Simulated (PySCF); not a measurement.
## Telling isomers of C$_{3}$H$_{3}$N$_{3}$ apart by NMR

[PySCF: geometry from GFN2-xTB; shieldings: GIAO PBE0/pcSseg-1; J couplings at B3LYP/pcJ-1; relativity neglected; a single conformation; no solvent model; one averaged value for each set of equivalent atoms]

Referencing at the same level of theory: ¹H (31.72 ppm), ¹³C (186.93 ppm) against TMS. Multiplet labels drop J under 1 Hz and among equivalent protons, and merge close values. Unscaled 3J(H,H) run several per cent high. Shifts are as computed. Against solution values, carbons near 30 ppm lie about +3 ppm off and those near 130 ppm about +5 ppm. Of 1211 compounds with measured shifts, 218 miss one by over three times the rms of a fit or turn the order of signals round; such compounds aren't used in these exercises.

(1) Tabulate the signals of `c1cnncn1`, `c1ncncn1` and their relative energies.

(2) What is the quickest way to tell c1cnncn1 from c1ncncn1?

## Answers

(1) 
```tsv
SMILES	carbon types	δC	δH	E rel. (kcal/mol)
c1cnncn1	3×CH	164.0, 157.9, 153.5	10.13 (d, 1H), 9.73 (t, 1H), 8.72 (d, 1H)	28.1
c1ncncn1	3×CH	172.9	9.46 (s, 3H)	0.0
```

Energies are electronic energies at PBE0/pcSseg-1 on these geometries, without zero-point or thermal terms, each for the one conformer computed, which needn't be the lowest.

(2) Count the carbon signals: 3 against 1. The first has an aromatic CH next to a ring nitrogen at 153.5 ppm, the second an aromatic CH between two ring heteroatoms at 172.9 ppm. Their most deshielded carbons lie at 164.0 and 172.9 ppm. In the proton spectra the most deshielded non-exchanging signals are 10.13 (d, J = 2.4 Hz, 1H) and 9.46 (s, 3H).

Wall-clock times with 9 atoms in the input: PBE0/pcSseg-1 NMR shielding (2 runs), 7.3 to 10 s each; B3LYP/pcJ-1 indirect spin-spin coupling (2 runs), 30 s each. They ran on one thread (processor not recorded). Each time covers all that its run computed.
